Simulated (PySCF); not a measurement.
These 4 structures share the formula C4H5FO. Method used: PBE0-D3(BJ)/def2-SVP geometry optimisation, gas phase in PySCF. One conformer each; no zero-point energy, no entropy. No frequencies were run at this level. Point groups hold within 0.08 Å.

Question: Rank from lowest to highest electronic energy at this level (kJ/mol).
A. `[CH3:1][O:2][C:3]1=[CH:4][C@@H:5]1[F:6]` with C1–O2–C3–C4 178°
B. `[O:1]=[C:2]1[CH2:3][CH:4]([F:5])[CH2:6]1` with O1–C2–C3–C4 -163°, C2–C3–C4–F5 -131°, C3–C4–C6–C2 13°, O1–C2–C6–C4 163°
C. `[CH2:1]=[C:2]([CH:3]=[O:4])[CH2:5][F:6]` with C1–C2–C3–O4 180°, C1–C2–C5–F6 0°
D. `[CH3:1]/[CH:2]=[CH:3]/[C:4](=[O:5])[F:6]` with C2–C3–C4–O5 0°

Answer: D (0.0), B (73.3), C (98.7), A (274.6).

As drawn, the lowest has a C=O bond, which the highest lacks; the highest has a three-membered ring, which the lowest lacks.

```json
{"SMILES": "C/C=C/C(=O)F", "E (Eh)": "-329.89707", "E rel (kJ/mol)": "0.0", "dipole (D)": "3.89", "point group": "Cs", "A, B, C (MHz)": "9921, 1885, 1600"}
{"SMILES": "O=C1CC(F)C1", "E (Eh)": "-329.86914", "E rel (kJ/mol)": "73.3", "dipole (D)": "1.45", "point group": "Cs", "A, B, C (MHz)": "10176, 2445, 2118"}
{"SMILES": "C=C(C=O)CF", "E (Eh)": "-329.85947", "E rel (kJ/mol)": "98.7", "dipole (D)": "1.94", "point group": "Cs", "A, B, C (MHz)": "6507, 2553, 1855"}
{"SMILES": "COC1=C[C@@H]1F", "E (Eh)": "-329.79250", "E rel (kJ/mol)": "274.6", "dipole (D)": "2.08", "point group": "C1", "A, B, C (MHz)": "6700, 2723, 2091"}
```

Cost: 4 timed runs behind this (PBE0-D3(BJ)/def2-SVP geometry optimisation; inputs of 11 atoms) took 17 to 63 s of wall time each, on one thread of Arm Neoverse V1 or Arm Neoverse V2 (where recorded). Some hosts were shared with other jobs.
